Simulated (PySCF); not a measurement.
Level of theory: core-valence-separated Tamm–Dancoff BHandHLYP/aug-pcX-1 (pcseg-1 on H) in PySCF, non-relativistic, gas phase, PBE0-D3(BJ)/def2-SVP geometry. No empirical shift is added; at this level the pattern usually sits a few eV under experiment.

Main lines of an unknown, eV (oscillator strength): C K: 285.7 (0.025), 285.7 (0.011), 285.8 (0.027), 286.0 (0.045), 286.1 (0.021). Listed: the first five lines at most of each edge with a tenth or more of its strongest line's intensity; roots within 0.03 eV on the same or equivalent atoms are summed. Only the lowest roots were sought, and the top ones are left out.

**Question.** Which candidate gives them?
A. `CC1=C(C)C1`
B. `CC#CCC`
C. `C(=C)CC=C`
D. `C1C[C@H]2C[C@@H]12`

**Answer.** D. 

- `C1C[C@H]2C[C@@H]12`: C K: 285.7 (0.025), 285.7 (0.011), 285.8 (0.027), 286.0 (0.045), 286.1 (0.021). First C line listed at 285.7 eV, hole on the four-membered-ring carbon.
- `CC1=C(C)C1`: C K: 283.4 (0.123), 286.2 (0.030), 286.4 (0.055), 286.5 (0.029), 286.9 (0.038). First C line listed at 283.4 eV, hole on the fully substituted alkene carbon.
- `CC#CCC`: C K: 283.9 (0.117), 283.9 (0.075), 284.0 (0.042), 286.1 (0.012), 286.2 (0.027). First C line listed at 283.9 eV, hole on the alkyne carbon.
- `C=CCC=C`: C K: 282.6 (0.112), 282.7 (0.132), 285.7 (0.019), 286.1 (0.020), 286.1 (0.082). First C line listed at 282.6 eV, hole on the terminal =CH2 carbon.

One conformer each; other structures than these candidates weren't tested.

Run times: 4 timed runs behind this (inputs of 13 atoms) took 9.4 to 34 s of wall time each, on one thread of Arm Neoverse V2 or Intel Xeon Platinum 8488C (where recorded). Some hosts were shared with other jobs.
